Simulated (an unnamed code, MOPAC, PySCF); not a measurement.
System: acetone, C3H6O, net charge 0, singlet state. SMILES: CC(C)=O
Structure (B3LYP-D3(BJ)/def2-TZVP (unnamed code) minimum search):
```
C
O 1 1.2088
C 1 1.5128 2 121.80
H 3 1.0873 1 110.09 2 0.36
H 3 1.0930 4 109.79 1 -121.49
H 3 1.0930 4 109.75 5 -117.13
C 1 1.5128 2 121.80 3 180.00
H 7 1.0873 1 110.09 2 0.36
H 7 1.0930 8 109.79 1 -121.49
H 7 1.0930 8 109.75 9 -117.13
```

Unscaled harmonic wavenumbers (cm⁻¹) in rising order, each level at the stationary point that it reaches from this structure (no distance between atoms moves by over 0.3 Å); the order of modes can differ between levels, and a negative number is imaginary. B3LYP-D3(BJ)/def2-TZVP (PySCF, at the structure above): 29, 137, 382, 491, 537, 787, 885, 888, 1086, 1121, 1237, 1388, 1389, 1460, 1465, 1471, 1488, 1791, 3030, 3037, 3082, 3090, 3144, 3145.

AM1 (MOPAC): 119, 123, 389, 510, 537, 944, 1002, 1011, 1102, 1133, 1373, 1378, 1380, 1380, 1384, 1427, 1437, 2062, 3058, 3060, 3066, 3067, 3153, 3155. Zero-point energy 53.3 against 52.3 kcal/mol; where all levels lie over 400 cm⁻¹, the wavenumbers are on average 1.029 times those of B3LYP-D3(BJ)/def2-TZVP.

PM3 (MOPAC): 130, 132, 387, 522, 537, 893, 929, 944, 1034, 1062, 1275, 1376, 1389, 1392, 1397, 1401, 1411, 1978, 3080, 3081, 3089, 3090, 3179, 3179. Zero-point energy 52.7 against 52.3 kcal/mol; where all levels lie over 400 cm⁻¹, the wavenumbers are on average 1.010 times those of B3LYP-D3(BJ)/def2-TZVP.

PM6 (MOPAC): 94, 109, 372, 495, 500, 901, 934, 950, 1049, 1096, 1211, 1227, 1229, 1233, 1288, 1311, 1324, 1811, 2689, 2690, 2692, 2696, 2786, 2794. Zero-point energy 47.9 against 52.3 kcal/mol; where all levels lie over 400 cm⁻¹, the wavenumbers are on average 0.939 times those of B3LYP-D3(BJ)/def2-TZVP.

B3LYP/6-31G* (unnamed code): 52, 138, 377, 487, 532, 786, 895, 897, 1096, 1131, 1245, 1411, 1413, 1490, 1495, 1499, 1516, 1823, 3044, 3051, 3100, 3107, 3165, 3166. Zero-point energy 52.8 against 52.3 kcal/mol; where all levels lie over 400 cm⁻¹, the wavenumbers are on average 1.009 times those of B3LYP-D3(BJ)/def2-TZVP.
